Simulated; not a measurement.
Born–Oppenheimer molecular dynamics of CH$_{5}$B (7 atoms, charge 0, multiplicity 1). It starts from a relaxed structure.

Level of theory: RKS PBE-D4/def2-SVP.

```json
{
 "ensemble": "NVE (velocity Verlet)",
 "time step": "0.5 fs",
 "steps asked": "250",
 "starting velocities drawn for": "1000 K",
 "seed": "521969"
}
```

Frames 2.5 fs apart, positions in Å, forces in eV/Å.

Velocities at 15 fs (Å/ps):

```
B -2.75 2.86 -6.42
C 1.78 -1.03 1.99
H 24.06 7.93 -2.10
H -1.99 -23.92 8.00
H -17.92 17.66 -8.93
H -0.37 -11.53 45.76
H 4.50 -8.54 2.35
```

```xyz
7
Properties=species:S:1:pos:R:3:forces:R:3 time_fs=15 energy_less_start_eV=0.388 T=407
B 0.030 -0.021 0.005 -2.63 -0.14 2.41
C 0.005 -0.086 1.583 -2.26 -1.25 -0.16
H -1.094 -0.310 1.983 1.90 0.25 -0.69
H 0.714 -0.673 2.193 0.36 0.32 -0.05
H 0.076 0.998 1.742 0.38 0.77 0.46
H 0.901 0.002 -0.704 2.19 -0.08 -1.46
H -1.103 0.156 -0.402 0.06 0.12 -0.51
7
Properties=species:S:1:pos:R:3:forces:R:3 time_fs=17.5 energy_less_start_eV=0.303 T=535
B 0.016 -0.015 -0.004 -1.17 -0.37 2.51
C 0.005 -0.090 1.588 0.29 0.25 -0.69
H -0.995 -0.287 1.962 -0.76 -0.32 0.21
H 0.715 -0.716 2.206 0.03 0.95 -0.51
H 0.045 1.051 1.732 0.54 -0.71 0.27
H 0.972 -0.028 -0.639 1.41 -0.03 -1.07
H -1.095 0.140 -0.413 -0.35 0.24 -0.73
7
Properties=species:S:1:pos:R:3:forces:R:3 time_fs=20 energy_less_start_eV=0.383 T=415
B -0.005 -0.010 0.002 1.63 -0.56 0.85
C 0.007 -0.094 1.588 1.74 1.34 -1.49
H -0.942 -0.283 1.956 -2.74 -0.71 1.00
H 0.722 -0.706 2.192 0.28 0.74 -0.38
H 0.045 1.067 1.738 0.54 -1.15 0.16
H 1.118 -0.060 -0.635 -1.37 0.12 0.42
H -1.104 0.137 -0.467 -0.08 0.22 -0.57
7
Properties=species:S:1:pos:R:3:forces:R:3 time_fs=22.5 energy_less_start_eV=0.326 T=501
B -0.017 -0.009 0.012 1.87 -0.60 -0.26
C 0.015 -0.092 1.583 -2.19 0.39 -0.57
H -1.020 -0.315 1.997 0.69 0.03 -0.20
H 0.746 -0.655 2.157 0.75 -0.01 0.09
H 0.076 1.021 1.756 0.36 -0.11 0.25
H 1.193 -0.085 -0.613 -2.14 0.22 0.69
H -1.115 0.147 -0.553 0.67 0.09 0.01
7
Properties=species:S:1:pos:R:3:forces:R:3 time_fs=25 energy_less_start_eV=0.290 T=558
B -0.019 -0.011 0.021 1.08 -0.44 -0.75
C 0.013 -0.088 1.574 -3.08 -1.10 0.36
H -1.070 -0.347 2.031 2.11 0.41 -0.66
H 0.809 -0.602 2.124 0.28 -0.25 -0.08
H 0.129 0.971 1.788 0.13 1.21 0.35
H 1.147 -0.097 -0.551 -1.43 0.20 0.28
H -1.088 0.162 -0.638 0.91 -0.03 0.50
7
Properties=species:S:1:pos:R:3:forces:R:3 time_fs=27.5 energy_less_start_eV=0.146 T=776
B -0.016 -0.015 0.026 -0.97 -0.02 0.14
C -0.003 -0.088 1.567 -0.53 -0.20 0.97
H -1.005 -0.358 2.030 0.88 0.16 -0.06
H 0.887 -0.561 2.085 -0.74 -0.11 -0.52
H 0.189 0.981 1.839 -0.26 0.26 -0.08
H 1.025 -0.099 -0.478 1.30 -0.02 -0.97
H -1.011 0.176 -0.697 0.33 -0.07 0.52
7
Properties=species:S:1:pos:R:3:forces:R:3 time_fs=30 energy_less_start_eV=0.425 T=351
B -0.018 -0.019 0.033 -1.45 0.23 0.90
C -0.021 -0.089 1.563 3.38 1.79 -0.06
H -0.901 -0.363 2.032 -2.35 -0.73 1.57
H 0.925 -0.529 2.018 -0.92 -0.28 -0.38
H 0.233 1.006 1.884 -0.67 -0.86 -0.57
H 0.977 -0.102 -0.460 2.78 -0.18 -1.47
H -0.917 0.186 -0.726 -0.77 0.03 0.02
7
Properties=species:S:1:pos:R:3:forces:R:3 time_fs=32.5 energy_less_start_eV=0.221 T=660
B -0.026 -0.023 0.043 1.50 0.11 -0.80
C -0.025 -0.083 1.561 0.86 1.20 0.74
H -0.906 -0.402 2.111 -0.53 -0.12 0.39
H 0.914 -0.516 1.930 0.06 -0.78 0.24
H 0.239 0.987 1.898 -0.65 -0.48 -0.49
H 1.070 -0.114 -0.517 -0.07 0.02 0.16
H -0.866 0.198 -0.754 -1.18 0.06 -0.23
7
Properties=species:S:1:pos:R:3:forces:R:3 time_fs=35 energy_less_start_eV=0.443 T=322
B -0.027 -0.025 0.048 1.91 0.22 -2.39
C -0.025 -0.071 1.562 -1.76 -1.15 1.60
H -0.945 -0.449 2.213 1.54 0.72 -1.29
H 0.904 -0.547 1.856 0.50 -0.82 0.58
H 0.209 0.945 1.886 -0.15 1.04 0.13
H 1.167 -0.125 -0.570 -1.60 0.13 1.00
H -0.878 0.212 -0.790 -0.43 -0.13 0.38
7
Properties=species:S:1:pos:R:3:forces:R:3 time_fs=37.5 energy_less_start_eV=0.406 T=378
B -0.018 -0.026 0.041 1.01 0.35 -2.46
C -0.031 -0.064 1.571 -0.40 -2.07 1.24
H -0.904 -0.457 2.246 1.06 0.63 -1.30
H 0.916 -0.621 1.813 -0.48 0.20 0.45
H 0.169 0.958 1.879 0.19 1.04 0.29
H 1.176 -0.129 -0.567 -1.63 0.14 0.95
H -0.918 0.218 -0.805 0.25 -0.28 0.82
7
Properties=species:S:1:pos:R:3:forces:R:3 time_fs=40 energy_less_start_eV=0.279 T=570
B -0.004 -0.026 0.021 -0.78 0.42 -0.61
C -0.039 -0.066 1.585 2.72 0.15 -0.93
H -0.811 -0.433 2.211 -1.67 -0.50 0.58
H 0.903 -0.685 1.799 -0.73 0.89 0.46
H 0.139 1.023 1.886 0.19 -0.76 -0.15
H 1.095 -0.126 -0.512 -0.06 0.02 0.04
H -0.945 0.209 -0.775 0.33 -0.23 0.62
7
Properties=species:S:1:pos:R:3:forces:R:3 time_fs=42.5 energy_less_start_eV=0.455 T=303
B 0.006 -0.023 -0.001 -3.06 0.41 2.08
C -0.035 -0.068 1.595 2.19 1.17 -1.84
H -0.808 -0.434 2.203 -2.11 -0.58 0.78
H 0.853 -0.702 1.813 0.24 0.56 0.63
H 0.120 1.050 1.886 0.24 -1.31 -0.20
H 1.018 -0.122 -0.457 2.66 -0.21 -1.37
H -0.956 0.187 -0.709 -0.15 -0.03 -0.07
```

Of the whole run (125 fs, mean temperature of the second half 491 K): The conserved energy stayed within 0.94 meV per atom of its start (net change 0.56 meV per atom), so the integration is sound. Over the second half the temperature averaged 0.49 of the 1000 K drawn at the start: a run that starts near a minimum puts about half its kinetic energy into the potential. A run of 0.12 ps of so small a system gives no equilibrium averages.

Run time: 3 min on 1 thread of Arm Neoverse V2, on a shared host, peak memory 0.084 GiB.
